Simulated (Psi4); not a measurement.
# LiO (lithium oxide), step by step

We compute a geometry optimisation (USVWN-RPA/pcseg-1), then vibrational wavenumbers of LiO (lithium oxide). The job is set up through an ASE script.

The calculation is run with Psi4 1.11.

## 1. The system as given

LiO has 2 atoms, charge 0, and is taken as a doublet. As SMILES, `[Li][O]`. The coordinates come from a PBE0-D4/def2-TZVP (4 decimals) relaxation. The run starts from this shape.

Bond lengths: Li1–O2 1.681 Å.

## 2. A geometry optimisation at USVWN-RPA/pcseg-1 (density fitting) (run 1)

The input, lio.sdf:

```

     RDKit          3D

  2  1  0  0  0  0  0  0  0  0999 V2000
    0.0000    0.0000   -0.0574 Li  0  0  0  0  0  1  0  0  0  0  0  0
    0.0000    0.0000    1.6232 O   0  0  0  0  0  1  0  0  0  0  0  0
  2  1  1  0
M  RAD  1   2   2
M  END
$$$$
```

The input, run.py:

```python
import numpy as np
from ase.calculators.psi4 import Psi4
from ase.io import read
from ase.optimize import FIRE

mol = read('lio.sdf')
calc = Psi4(atoms=mol, method='svwn', basis='pcseg-1', memory='1600MB', num_threads=1, charge=0, multiplicity=2, label='calc', reference='uks')
mol.calc = calc

opt = FIRE(mol)
done = opt.run(fmax=0.01, steps=60)
print('converged:', done)
for s, p in zip(mol.symbols, mol.positions):
    print(f'{s:2s} {p[0]:12.6f} {p[1]:12.6f} {p[2]:12.6f}')
```

Run with:

```console
$ python run.py
```

calc.dat:

```text
[...]
  Running in c1 symmetry.
[...]
  Nuclear repulsion =    7.536517235028661
[...]
  Multiplicity = 2
[...]
  Nalpha       = 6
  Nbeta        = 5
[...]
    Number of basis functions: 23
[...]
   @DF-UKS iter   1:   -82.02520240963241   -3.04623e-01   2.59635e-02 ADIIS/DIIS
[...]
   @DF-UKS iter  33:   -82.18671365596190   -4.68958e-13   3.97441e-09 DIIS
[...]
   @S^2 Observed:                7.539174630E-01
[...]
    Orbital Energies [Eh]
    ---------------------
    Alpha Occupied:
       1A    -18.545399     2A     -1.836799     3A     -0.748292
       4A     -0.254482     5A     -0.211100     6A     -0.200018
    Alpha Virtual:
       7A     -0.075179     8A      0.002052     9A      0.002129
      10A      0.049601    11A      0.100094    12A      0.256949
      13A      0.257049    14A      0.396703    15A      0.799916
      16A      0.837822    17A      0.913433    18A      1.396118
      19A      2.159818    20A      2.164786    21A      2.175902
      22A      2.220532    23A      2.268412
[...]
  @DF-UKS Final Energy:   -82.18671365596190
   => Energetics <=
    Nuclear Repulsion Energy =              7.5365172350286613
    One-Electron Energy =                -129.3729196503956302
    Two-Electron Energy =                  49.6188090477623476
    DFT Exchange-Correlation Energy =      -9.9691202883572796
    Empirical Dispersion Energy =           0.0000000000000000
    VV10 Nonlocal Energy =                  0.0000000000000000
    Total Energy =                        -82.1867136559618956
  UHF NO Occupations:
  HONO-2 :    4  A 1.9996011
  HONO-1 :    5  A 1.9986572
[...]
 Multipole Moments:
 ------------------------------------------------------------------------------------
     Multipole            Electronic (a.u.)      Nuclear  (a.u.)        Total (a.u.)
 ------------------------------------------------------------------------------------
 L = 1.  Multiply by 2.5417464519 to convert [e a0] to [Debye]
 Dipole X            :         -0.0000000           -0.0000000           -0.0000000
 Dipole Y            :          0.0000000           -0.0000000            0.0000000
 Dipole Z            :         -3.4581472            1.1269539           -2.3311933
 Magnitude           :                                                    2.3311933
[...]
  -Total Gradient:
     Atom            X                  Y                   Z
    ------   -----------------  -----------------  -----------------
       1        0.000000000000    -0.000000000000    -0.000172603396
       2       -0.000000000000     0.000000000000     0.000109275404
[...]
```

Standard output:

```text
Step     Time          Energy          fmax
FIRE:    0 hh:mm:ss    -2236.414306        0.052767
FIRE:    1 hh:mm:ss    -2236.414348        0.039579
FIRE:    2 hh:mm:ss    -2236.414390        0.016756
FIRE:    3 hh:mm:ss    -2236.414387        0.012940
FIRE:    4 hh:mm:ss    -2236.414388        0.012226
FIRE:    5 hh:mm:ss    -2236.414390        0.010842
FIRE:    6 hh:mm:ss    -2236.414391        0.008876
converged: True
Li     0.000000     0.000000    -0.059549
O     -0.000000    -0.000000     1.625613
```

Wall time 8.7 s (1 thread of Intel Xeon 6975P-C (Granite Rapids), shared host); peak memory 0.27 GiB.

Step by step:

| step | energy from the first frame kept (eV) | largest force (eV/Å) |
| --- | --- | --- |
| 0 | 0.0000 | 0.0528 |
| 1 | 0.0000 | 0.0396 |
| 2 | -0.0001 | 0.0168 |
| 3 | -0.0001 | 0.0129 |
| 4 | -0.0001 | 0.0122 |
| 5 | -0.0001 | 0.0108 |
| 6 | -0.0001 | 0.0089 |

After the run. Bond lengths: Li1–O2 1.685 Å.

## 3. Vibrational wavenumbers at USVWN-RPA/pcseg-1 (density fitting) (run 2)

The input, lio.xyz:

```xyz
2
LiO
Li     0.000000     0.000000    -0.060571
O      0.000000     0.000000     1.624591
```

The input, lio_ase.py:

```python
import numpy as np
from ase.calculators.psi4 import Psi4
from ase.io import read
from ase.vibrations import Vibrations

a = read('lio.xyz')
calc = Psi4(atoms=a, method='svwn', basis='pcseg-1', memory='1600MB', num_threads=1, charge=0, multiplicity=2, label='psi4-calc', reference='uks')
a.calc = calc

vib = Vibrations(a, delta=0.01)
vib.run()
vib.summary()
```

Run with:

```console
$ python lio_ase.py
```

psi4-calc.dat:

```text
[...]
  Running in c1 symmetry.
[...]
  Nuclear repulsion =    7.492058609194874
[...]
  Multiplicity = 2
[...]
  Nalpha       = 6
  Nbeta        = 5
[...]
    Number of basis functions: 23
[...]
   @DF-UKS iter   1:   -82.02549652089974   -3.05668e-01   2.59187e-02 ADIIS/DIIS
[...]
   @DF-UKS iter  26:   -82.18668707949156    1.42109e-14   4.37241e-11 DIIS
[...]
   @S^2 Observed:                7.540013172E-01
[...]
    Orbital Energies [Eh]
    ---------------------
    Alpha Occupied:
       1A    -18.545320     2A     -1.837938     3A     -0.747583
       4A     -0.253728     5A     -0.210730     6A     -0.199242
    Alpha Virtual:
       7A     -0.075500     8A      0.001541     9A      0.001656
      10A      0.049417    11A      0.099814    12A      0.256509
      13A      0.256517    14A      0.393456    15A      0.799730
      16A      0.837648    17A      0.914027    18A      1.393542
      19A      2.160552    20A      2.165540    21A      2.175992
      22A      2.220628    23A      2.268959
[...]
  @DF-UKS Final Energy:   -82.18668707949156
   => Energetics <=
    Nuclear Repulsion Energy =              7.4920586091948742
    One-Electron Energy =                -129.2876449152295777
    Two-Electron Energy =                  49.5762267135632086
    DFT Exchange-Correlation Energy =      -9.9673274870200590
    Empirical Dispersion Energy =           0.0000000000000000
    VV10 Nonlocal Energy =                  0.0000000000000000
    Total Energy =                        -82.1866870794915627
  UHF NO Occupations:
  HONO-2 :    4  A 1.9995822
  HONO-1 :    5  A 1.9986346
[...]
 Multipole Moments:
 ------------------------------------------------------------------------------------
     Multipole            Electronic (a.u.)      Nuclear  (a.u.)        Total (a.u.)
 ------------------------------------------------------------------------------------
 L = 1.  Multiply by 2.5417464519 to convert [e a0] to [Debye]
 Dipole X            :         -0.0000000            0.0000000           -0.0000000
 Dipole Y            :          0.0000000            0.0000000            0.0000000
 Dipole Z            :         -3.4758581            1.1336414           -2.3422167
 Magnitude           :                                                    2.3422167
[...]
  -Total Gradient:
     Atom            X                  Y                   Z
    ------   -----------------  -----------------  -----------------
       1        0.000000000000     0.000000000000    -0.002573329056
       2       -0.000000000000    -0.000000000000     0.002514549576
[...]
```

Standard output:

```text
---------------------
  #    meV     cm^-1
---------------------
  0    0.2i      1.5i
  1    0.2i      1.5i
  2    0.0i      0.3i
  3    2.1      16.7
  4    2.1      16.7
  5  104.5     843.1
---------------------
Zero-point energy: 0.054 eV
```

It took 14 s on 1 thread of Intel Xeon 6975P-C (Granite Rapids), shared host; peak memory 0.34 GiB.

## 4. Results

```
                                                    quantity         value
           run 1, USVWN-RPA/pcseg-1: total energy at the end  -82.18671 Eh
                     run 1, USVWN-RPA/pcseg-1: dipole moment        5.93 D
run 1, USVWN-RPA/pcseg-1: HOMO energy (highest over α and β)      -4.71 eV
 run 1, USVWN-RPA/pcseg-1: LUMO energy (lowest over α and β)      -4.64 eV
                       run 1, USVWN-RPA/pcseg-1: bond length       1.685 Å
                              run 1, USVWN-RPA/pcseg-1: ⟨S²⟩         0.754
```

**Reading.** The optimisation (run 1, USVWN-RPA/pcseg-1) took 6 steps and changed the energy by -0.000 eV.
